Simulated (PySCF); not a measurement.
# C2HO (SMILES [CH]=C=O): UPBE0/STO-3G

Aim: the vertical doublet–quartet gap of C2HO at UPBE0/STO-3G, from 2 runs. Input form: a Python script.

The results are computed with PySCF 2.14.0.

8 further runs of the same task are left out: 1 that didn't finish, 7 set aside as unsound or not needed.

**1. The molecule**

C2HO has 4 atoms, charge 0, and is taken as a doublet. SMILES: `[CH]=C=O`. The coordinates come from a GFN2-xTB relaxation.

Bond lengths: C1–C2 1.249 Å, C2–O3 1.178 Å, C1–H4 1.047 Å. Angles: C1–C2–O3 178.3°, C2–C1–H4 174.3°.

**2. A single-point energy at UPBE0/STO-3G**

Input file input.xyz:

```xyz
4

C     -0.171760     0.572650    -0.276810
C      0.131610    -0.508290     0.271360
O      0.396050    -1.519020     0.814760
H     -0.355890     1.454670    -0.809310
```

Input file job.py:

```python
from pyscf import gto, dft

mol = gto.Mole()
mol.atom = 'input.xyz'
mol.max_memory = 1860
mol.spin = 1
mol.basis = 'sto-3g'
mol.verbose = 4
mol.build()

mf = dft.UKS(mol, xc='pbe0')
mf.grids.level = 5
mf.conv_tol = 1e-10
mf.kernel()
if not mf.converged:
    mf = mf.newton().run(mf.mo_coeff, mf.mo_occ)

energy = mf.e_tot
print('Final energy', energy)
```

On the command line:

```
$ OMP_NUM_THREADS=1 python job.py
```

The program printed:

```text
PySCF version 2.14.0

[INPUT] num. atoms = 4
[INPUT] num. electrons = 21
[INPUT] charge = 0
[INPUT] spin (= nelec alpha-beta = 2S) = 1
[INPUT] symmetry False subgroup None
[INPUT] Mole.unit = angstrom
[INPUT] Symbol           X                Y                Z      unit          X                Y                Z       unit  Magmom
[INPUT]  1 C     -0.171760000000   0.572650000000  -0.276810000000 AA   -0.324579359155   1.082151665232  -0.523095088541 Bohr   0.0
[INPUT]  2 C      0.131610000000  -0.508290000000   0.271360000000 AA    0.248706855254  -0.960528891855   0.512796081162 Bohr   0.0
[INPUT]  3 O      0.396050000000  -1.519020000000   0.814760000000 AA    0.748426031634  -2.870531777737   1.539673257251 Bohr   0.0
[INPUT]  4 H     -0.355890000000   1.454670000000  -0.809310000000 AA   -0.672534630471   2.748927901621  -1.529374249872 Bohr   0.0

[... 39 lines left out ...]
WARN: beta  nocc = 10  HOMO -0.205566318242739 >= LUMO -0.205207912007281
[... 50 lines left out ...]
converged SCF energy = -149.742808970947  <S^2> = 0.77134513  2S+1 = 2.0212324
Final energy -149.74280897094692
```

It took 5.7 s on 1 thread of Intel Xeon Platinum 8259CL at 2.50GHz (Skylake/Cascade Lake), shared host; peak memory 0.19 GiB.

**3. The quartet, same level**

Input file mol.xyz:

```xyz
4

C     -0.171760     0.572650    -0.276810
C      0.131610    -0.508290     0.271360
O      0.396050    -1.519020     0.814760
H     -0.355890     1.454670    -0.809310
```

Input file input.py:

```python
from pyscf import gto, dft

mol = gto.M(
    atom='mol.xyz',
    basis='sto-3g',
    verbose=3,
    spin=3,
    max_memory=1860,
)

myscf = dft.UKS(mol, xc='pbe0')
myscf.grids.level = 5
myscf.conv_tol = 1e-10
myscf.kernel()
if not myscf.converged:
    myscf = myscf.newton().run(myscf.mo_coeff, myscf.mo_occ)

e_tot = myscf.e_tot
print('E(%s) = %.9f' % ('PBE0', e_tot))
```

On the command line:

```
$ OMP_NUM_THREADS=1 python input.py
```

The program printed:

```text
WARN: HOMO 0.135535511549027 >= LUMO -0.205566318242739

WARN: HOMO 0.100064060710435 >= LUMO -0.0297086589397202

WARN: HOMO 0.0730255472240942 >= LUMO -0.0354964090875376

WARN: HOMO 0.0710529104158748 >= LUMO -0.0358558516436622

WARN: HOMO 0.0696261583224487 >= LUMO -0.0311849960162172

WARN: HOMO 0.0711562245907313 >= LUMO -0.0294499405751836

WARN: HOMO 0.0707960432260988 >= LUMO -0.0296137986090603

WARN: HOMO 0.0708381603503672 >= LUMO -0.0295791922159918

WARN: HOMO 0.0708341493517246 >= LUMO -0.0295741452833118

WARN: HOMO 0.0708347876000877 >= LUMO -0.0295722244535082

WARN: HOMO 0.0708346414697831 >= LUMO -0.0295723062465885

WARN: HOMO 0.0708345851844148 >= LUMO -0.0295723257531739

WARN: HOMO 0.070834575944962 >= LUMO -0.0295723402430619

WARN: HOMO 0.0708343034079122 >= LUMO -0.0295721048719875

WARN: HOMO 0.0708341176694449 >= LUMO -0.0295725351672604

WARN: HOMO 0.0708345541892559 >= LUMO -0.0295722621339127

WARN: HOMO 0.0708345948995079 >= LUMO -0.029572285471219

WARN: HOMO 0.0708345935737598 >= LUMO -0.0295722895063273

converged SCF energy = -149.52590086911  <S^2> = 3.7740688  2S+1 = 4.0120164
E(PBE0) = -149.525900869
```

Wall time 7.2 s (1 thread of Intel Xeon Platinum 8259CL at 2.50GHz (Skylake/Cascade Lake), shared host); peak memory 0.19 GiB.

**4. What came out**

Level: UPBE0/STO-3G.

| quantity | value |
| --- | --- |
| doublet: total energy | -149.74281 Eh |
| doublet: dipole moment | 1.22 D |
| doublet: HOMO energy (highest over α and β) | -4.30 eV |
| doublet: LUMO energy (lowest over α and β) | -1.11 eV |
| doublet: ⟨S²⟩ | 0.771 |
| quartet: total energy | -149.52590 Eh |
| quartet: dipole moment | 1.56 D |
| quartet: ⟨S²⟩ | 3.774 |
| vertical energy of the quartet above the doublet | 5.902 eV |

At this shape the quartet lies 5.90 eV (136 kcal/mol) above the doublet. In a minimal basis such a difference can be off by several eV, whatever the method. Mulliken charges (doublet) run from -0.13 on C1 to +0.13 on H4.
